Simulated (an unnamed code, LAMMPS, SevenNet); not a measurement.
**How well does each level of theory give the equilibrium volume per atom of hematite (α-Fe2O3)?**

Reference value: 10.06 Å³/atom (measured, 300 K, copied from a table, unchecked, not corrected to a static lattice; as tabulated in BurnMan's mineral tables).

| level (code) | value (Å³/atom) |
|---|---|
| ionic model bush1994 (shell model, LAMMPS) | 9.97 |
| SevenNet-l3i5 (SevenNet) | [?] |
| LDA (unnamed code) | 8.20 |
| PBE (unnamed code) | 10.04 |
| r²SCAN (unnamed code) | 9.96 |

Q: What belongs in the gaps?

A: 
- SevenNet-l3i5 (SevenNet), value (Å³/atom): 9.85

Differences against the reference: ionic model bush1994 -0.9 %, SevenNet-l3i5 -2.1 %, LDA -18.5 %, PBE -0.2 %, r²SCAN -1.0 %.

Leaving aside ionic model bush1994, which can be fitted to such values or carry a doubt: The reference is not for a static lattice or low temperature, so close values are not ranked against it. Off by more than 3.8 % (a bound picked here): LDA (-18.5 %). The LDA run ended in a low-spin, metallic state with about 1.1 μB on each iron, against 3.3 μB under PBE and 3.7 μB under r²SCAN. Its volume is that of this collapsed state, not of high-spin hematite, for which no LDA volume is shown.

The reference has no zero-point or thermal correction, while the calculations are for a static lattice, so the differences are not the levels' errors alone. A static lattice is as a rule a little smaller than the measured one. Spin-polarised runs: LDA (opposed moments), PBE (opposed moments), r²SCAN (opposed moments). Cutoffs differ between the levels. The unnamed code's density-functional and Hartree–Fock values are scalar-relativistic unless marked +SOC, with PAW data made under PBE.

Empirical potentials (ionic model bush1994) are fitted to chosen data, which need not cover the solid at hand: agreement can be built in, and what lay outside the fit can be far off. Machine-learned potentials (SevenNet-l3i5) are trained on DFT data, which may include these solids.

Differences are worked out from the printed values.

The unnamed code is a quantum-chemistry and plane-wave program.
